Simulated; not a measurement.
Species: C$_{2}$H$_{5}$F, charge 0, multiplicity 1. 
Geometry from a B3LYP-D3(BJ)/def2-TZVP optimisation:
```
C
H 1 1.0924
H 1 1.0924 2 108.97
F 1 1.3997 2 107.10 3 115.53
C 1 1.5091 2 111.78 3 -124.04
H 5 1.0906 1 110.73 2 -58.47
H 5 1.0906 6 108.67 1 121.82
H 5 1.0924 6 108.40 7 117.62
```
Charge 0, spin multiplicity 1.

Quantity: atomisation energy (electronic, to ground-state atoms); the coupled-cluster value holds the core correlation from cc-pwCVTZ, in kcal/mol. Cores are frozen in the correlated levels unless marked. Open shells are spin-unrestricted. No spin-orbit coupling. Non-relativistic. Basis-set limits of correlation are two-point, X^-3; Hartree-Fock from the larger set (for Q and 5 zeta extrapolated as (X+1)exp(-9√X)).

Level to compare with: CCSD(T)/CBS(cc-pVQZ,cc-pV5Z) plus the core term, 721.7 kcal/mol. It is a level with limits of its own, and the differences hold the functionals' basis error too.

Problem. Rank these functionals by how close they come to CCSD(T)/CBS(cc-pVQZ,cc-pV5Z), closest first: r2SCANh/def2-TZVPD; HSE06/def2-TZVPD; B97M-V/def2-TZVPD.

Solution. HSE06/def2-TZVPD (screened hybrid, 720.7 kcal/mol, difference -1.0), B97M-V/def2-TZVPD (meta-GGA with VV10, 719.0 kcal/mol, difference -2.7), r2SCANh/def2-TZVPD (hybrid meta-GGA, 716.3 kcal/mol, difference -5.4)
